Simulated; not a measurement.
Input file:

```yaml
crystal:
  periodic: [false, false, false]
  atoms:
    - {symbol: Cl, position_ang: [0.070453, 0.348156, 1.614522]}
    - {symbol: N, position_ang: [-0.094421, 1.055308, -1.748295]}
    - {symbol: Ga, position_ang: [-0.017800, -0.397108, -0.430960]}
    - {symbol: H, position_ang: [0.065308, 0.558559, -2.682673]}
basis:
  gaussian: {orbitals: cc-pVDZ}
magnetization: {spin_polarized: false, initial_magnetization: 2}
correlation: {method: ccsd_t, electrons: valence}
output: {forces: true}
```

```sh
$ dft run in.yaml --threads 1 --pin off --events-out ev --progress --plain --max-ram 2393MiB
```

The program prints:

```
700 factors; integrals over basis functions are off by at most 4.2e-4 eV
mean field evaluation 1: about -66332.9495 eV, gradient 1.8e1 eV
mean field evaluation 2: about -66332.9750 eV, gradient 1.8e1 eV
mean field evaluation 4: about -66334.3331 eV, gradient 3.5e0 eV
mean field evaluation 8: about -66334.4115 eV, gradient 6.3e-1 eV
mean field evaluation 16: about -66332.9487 eV, gradient 1.8e1 eV
mean field evaluation 32: about -66333.5756 eV, gradient 5.5e0 eV
mean field evaluation 64: about -66333.2781 eV, gradient 2.2e0 eV
mean field evaluation 96: about -66326.3078 eV, gradient 1.2e1 eV
mean field evaluation 128: about -66326.0747 eV, gradient 2.3e0 eV
mean field evaluation 160: about -66332.9530 eV, gradient 1.9e-1 eV
mean field evaluation 192: about -66330.8266 eV, gradient 4.2e-3 eV
mean field -66334.42412421 eV, -2437.7451234770 hartree, gradient 6.3e-6 eV, S^2 2.000000; 8 other end points of the search recorded, 0 dependent functions left out
determinant -66334.42412421 eV, -2437.7451234770 hartree, with singles and doubles -66344.50546784 eV, -2438.1156060222 hartree
determinant -66332.95170558 eV, -2437.6910130905 hartree, with singles and doubles -66342.91818288 eV, -2438.0572743758 hartree
15 core orbitals not correlated: weight in the atoms' cores, before any rotation towards them, 1.000 or more for the frozen orbitals, at most 0.000 for the correlated occupied ones
reference -66334.42412421 eV, -2437.7451234770 hartree; 14, 12 occupied and 35, 37 virtual orbitals, 700 factors
second order -9.04919472 eV of doubles, -0.12342400 eV of singles
cycle   1  -10.08304276 eV  change   -1.7e-3 eV  update   2.4e-3
cycle   2  -10.08434201 eV  change   -1.3e-3 eV  update   1.8e-3
cycle   3  -10.08437374 eV  change   -3.2e-5 eV  update   9.4e-4
cycle   4  -10.08438728 eV  change   -1.4e-5 eV  update   4.6e-4
cycle   5  -10.08510517 eV  change   -7.2e-4 eV  update   2.3e-4
cycle   6  -10.08548955 eV  change   -3.8e-4 eV  update   1.7e-4
cycle   7  -10.08538653 eV  change    1.0e-4 eV  update   1.3e-4
cycle   8  -10.08528667 eV  change    1.0e-4 eV  update   7.4e-5
cycle   9  -10.08529967 eV  change   -1.3e-5 eV  update   3.3e-5
cycle  10  -10.08530526 eV  change   -5.6e-6 eV  update   9.3e-6
cycle  11  -10.08530730 eV  change   -2.0e-6 eV  update   3.7e-6
cycle  12  -10.08530339 eV  change    3.9e-6 eV  update   1.9e-6
cycle  13  -10.08530190 eV  change    1.5e-6 eV  update   7.0e-7
perturbative correction -0.29657070 eV, -0.0108987724 hartree
the calculation of the forces begins
Total energy: -66344.80599681 eV, -2438.1266502580 hartree
Atom 0 at     0.070453     0.348156     1.614522 Å, force     0.008207     0.047053     0.283578 eV/Å
Atom 1 at    -0.094421     1.055308    -1.748295 Å, force     0.144715    -0.389551    -0.966066 eV/Å
Atom 2 at    -0.017800    -0.397108    -0.430960 Å, force    -0.007905    -0.183511     0.037092 eV/Å
Atom 3 at     0.065308     0.558559    -2.682673 Å, force    -0.145016     0.526009     0.645397 eV/Å
Dipole moment:     0.019073    -0.332341    -0.547013 e Å
```

Forces (eV/Å):
```
Cl   0.008  0.047  0.284
N    0.145 -0.390 -0.966
Ga  -0.008 -0.184  0.037
H   -0.145  0.526  0.645
```

Ran on 1 thread of Arm Neoverse V2, shared host: 30 s wall, 0.3 GiB peak host memory.
